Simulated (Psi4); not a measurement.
# P4 (SMILES P12P3P1P23) at SVWN5/def2-SVPD

Aim: the vertical singlet–triplet gap of P4 at SVWN5/def2-SVPD, from 2 runs. 

The results are computed with Psi4 1.11.

3 further runs of the same task are left out: 2 that didn't finish, 1 set aside as unsound or not needed.

**1. The system as given**

P4 has 4 atoms, charge 0, and is taken as a singlet. SMILES: `P12P3P1P23`. The shape is that of a PBE0-D4/def2-TZVP optimisation.

Bond lengths: P1–P2 2.184 Å, P1–P3 2.184 Å, P2–P3 2.184 Å, P1–P4 2.184 Å, P2–P4 2.184 Å, P3–P4 2.184 Å. Some angles: P1–P2–P3 60.0°, P1–P2–P4 60.0°, P3–P2–P4 60.0°, P2–P1–P3 60.0°, P2–P1–P4 60.0°, P3–P1–P4 60.0°, P1–P3–P2 60.0°, P1–P3–P4 60.0°, P2–P3–P4 60.0°, P1–P4–P2 60.0°.

**2. Energy and gradient at SVWN5/def2-SVPD**

File calc.in:

```
memory 1600 MB

molecule system {
  0 1
  P     -1.36967350    -0.18897261     2.11535942
  P      2.44700636     0.20749193     0.59658654
  P     -0.34959933    -2.06301401    -1.41691665
  P     -0.72773353     2.04449469    -1.29484034
  units bohr
  symmetry c1
  no_reorient
  no_com
}

set {
  basis def2-SVPD
  puream true
  e_convergence 1e-09
  d_convergence 1e-08
  scf_type pk
  dft_radial_points 99
  dft_spherical_points 590
}

e = gradient('scf', dft_functional={"name": "SVWN5", "x_functionals": {"LDA_X": {}}, "c_functionals": {"LDA_C_VWN": {}}})
```

Launch:

```sh
psi4 -n 1 calc.in calc.out
```

calc.out:

```text
[...]
  Running in c1 symmetry.
[...]
  Nuclear repulsion =  327.132424419381721
[...]
  Multiplicity = 1
[...]
  Nalpha       = 30
  Nbeta        = 30
[...]
    Number of basis functions: 96
[...]
   @RKS iter   1: -1359.94189363982014    2.92994e-01   4.46151e-03 DIIS/ADIIS
[...]
   @RKS iter   9: -1360.06565386352145   -2.95586e-12   6.32699e-09 DIIS
[...]
    Orbital Energies [Eh]
    ---------------------
    Doubly Occupied:
       1A    -76.004216     2A    -76.004174     3A    -76.004170
       4A    -76.004169     5A     -6.302334     6A     -6.302297
       7A     -6.302294     8A     -6.302293     9A     -4.556459
      10A     -4.555962    11A     -4.555960    12A     -4.555958
      13A     -4.554053    14A     -4.554052    15A     -4.554027
      16A     -4.554027    17A     -4.554026    18A     -4.553921
      19A     -4.553920    20A     -4.553919    21A     -0.763355
      22A     -0.499378    23A     -0.499368    24A     -0.499365
      25A     -0.326798    26A     -0.277168    27A     -0.277158
      28A     -0.277154    29A     -0.249762    30A     -0.249760
[...]
  @RKS Final Energy: -1360.06565386352145
   => Energetics <=
    Nuclear Repulsion Energy =            327.1324244193817208
    One-Electron Energy =               -2539.1122862719698787
    Two-Electron Energy =                 939.8656955252738499
    DFT Exchange-Correlation Energy =     -87.9514875362068693
    Empirical Dispersion Energy =           0.0000000000000000
    VV10 Nonlocal Energy =                  0.0000000000000000
    Total Energy =                      -1360.0656538635214474
[...]
 Multipole Moments:
 ------------------------------------------------------------------------------------
     Multipole            Electronic (a.u.)      Nuclear  (a.u.)        Total (a.u.)
 ------------------------------------------------------------------------------------
 L = 1.  Multiply by 2.5417464519 to convert [e a0] to [Debye]
 Dipole X            :         -0.0000040            0.0000000           -0.0000040
 Dipole Y            :          0.0000013            0.0000000            0.0000013
 Dipole Z            :         -0.0028345            0.0028345            0.0000001
 Magnitude           :                                                    0.0000042
[...]
  -Total Gradient:
     Atom            X                  Y                   Z
    ------   -----------------  -----------------  -----------------
       1        0.008418060921     0.001162704206    -0.013023502991
       2       -0.015026288135    -0.001278017310    -0.003665226065
       3        0.002143033708     0.012706730623     0.008723625525
       4        0.004464428321    -0.012586816827     0.007967284564
[...]
```

It took 17 s on 1 thread of Intel Xeon Platinum 8259CL at 2.50GHz (Skylake/Cascade Lake), shared host; peak memory 0.5 GiB.

**3. The triplet**

File job.inp:

```
memory 1.6 GB

molecule geom {
  0 3
  P     -0.724800    -0.100000     1.119400
  P      1.294900     0.109800     0.315700
  P     -0.185000    -1.091700    -0.749800
  P     -0.385100     1.081900    -0.685200
  symmetry c1
}

set globals {
  basis def2-SVPD
  reference uks
  puream true
  e_convergence 1e-09
  d_convergence 1e-08
  scf_type pk
  dft_radial_points 99
  dft_spherical_points 590
  maxiter 100
}

e_tot, wfn = gradient("scf", dft_functional={"name": "SVWN5", "x_functionals": {"LDA_X": {}}, "c_functionals": {"LDA_C_VWN": {}}}, return_wfn=True)
oeprop(wfn, "MAYER_INDICES", "LOWDIN_CHARGES", "QUADRUPOLE", title="SCF")
```

Launch:

```sh
psi4 -i job.inp -o job.out -n 1
```

job.out:

```text
[...]
  Running in c1 symmetry.
[...]
  Nuclear repulsion =  327.132424195368571
[...]
  Multiplicity = 3
[...]
  Nalpha       = 31
  Nbeta        = 29
[...]
    Number of basis functions: 96
[...]
   @UKS iter   1: -1359.77556080608383    4.59327e-01   4.12972e-03 ADIIS/DIIS
[...]
   @UKS iter  27: -1359.88693312083024   -1.13687e-12   7.28537e-09 DIIS
[...]
   @S^2 Observed:                2.003720555E+00
[...]
    Orbital Energies [Eh]
    ---------------------
    Alpha Occupied:
       1A    -76.010994     2A    -76.010955     3A    -76.010945
       4A    -76.010935     5A     -6.310511     6A     -6.310477
       7A     -6.310467     8A     -6.310456     9A     -4.564109
      10A     -4.563781    11A     -4.563780    12A     -4.563722
      13A     -4.563591    14A     -4.563588    15A     -4.563511
      16A     -4.563511    17A     -4.561634    18A     -4.561626
      19A     -4.561517    20A     -4.561517    21A     -0.784487
      22A     -0.521707    23A     -0.521703    24A     -0.509819
      25A     -0.338218    26A     -0.291054    27A     -0.291051
      28A     -0.290239    29A     -0.277164    30A     -0.260990
      31A     -0.079319
[...]
  @UKS Final Energy: -1359.88693312083024
   => Energetics <=
    Nuclear Repulsion Energy =            327.1324241953685714
    One-Electron Energy =               -2538.4739824613961900
    Two-Electron Energy =                 939.4197364078697774
    DFT Exchange-Correlation Energy =     -87.9651112626722806
    Empirical Dispersion Energy =           0.0000000000000000
    VV10 Nonlocal Energy =                  0.0000000000000000
    Total Energy =                      -1359.8869331208302356
[...]
  -Total Gradient:
     Atom            X                  Y                   Z
    ------   -----------------  -----------------  -----------------
       1        0.055416060559    -0.031149484120    -0.041700190441
       2       -0.069183998398     0.030994685582     0.007258243987
       3       -0.033510240764     0.059689119346     0.032793399033
       4        0.047277429400    -0.059529756690     0.001650670551
[...]
 Multipole Moments:
 ------------------------------------------------------------------------------------
     Multipole            Electronic (a.u.)      Nuclear  (a.u.)        Total (a.u.)
 ------------------------------------------------------------------------------------
 L = 1.  Multiply by 2.5417464519 to convert [e a0] to [Debye]
 Dipole X            :         -0.0004694           -0.0000000           -0.0004694
 Dipole Y            :         -0.0003936           -0.0000000           -0.0003936
 Dipole Z            :         -0.0003170            0.0000000           -0.0003170
 Magnitude           :                                                    0.0006897
 L = 2.  Multiply by 1.3450342976 to convert [e a0^2] to [Debye ang]
 Quadrupole XX       :       -166.6422213          127.7349209          -38.9073004
 Quadrupole XY       :          0.6489541           -0.0008126            0.6481415
[...]
```

Wall time 33 s (1 thread of Intel Xeon Platinum 8259CL at 2.50GHz (Skylake/Cascade Lake), shared host); peak memory 0.5 GiB.

**4. What came out**

Level: SVWN5/def2-SVPD.

| quantity | value |
| --- | --- |
| singlet: total energy | -1360.06565 Eh |
| singlet: dipole moment | 0.00 D |
| singlet: HOMO energy | -6.80 eV |
| singlet: LUMO energy | -1.65 eV |
| singlet: HOMO–LUMO gap | 5.15 eV |
| singlet: largest force on an atom | 0.800 eV/Å |
| triplet: total energy | -1359.88693 Eh |
| triplet: dipole moment | 0.00 D |
| triplet: HOMO energy (highest over α and β) | -2.16 eV |
| triplet: ⟨S²⟩ | 2.004 |
| triplet: largest force on an atom | 3.916 eV/Å |
| vertical energy of the triplet above the singlet | 4.863 eV |

At this shape the triplet lies 4.86 eV (112 kcal/mol) above the singlet. The largest force (singlet) is 0.80 eV/Å: the shape isn't a stationary point for this species at this level.
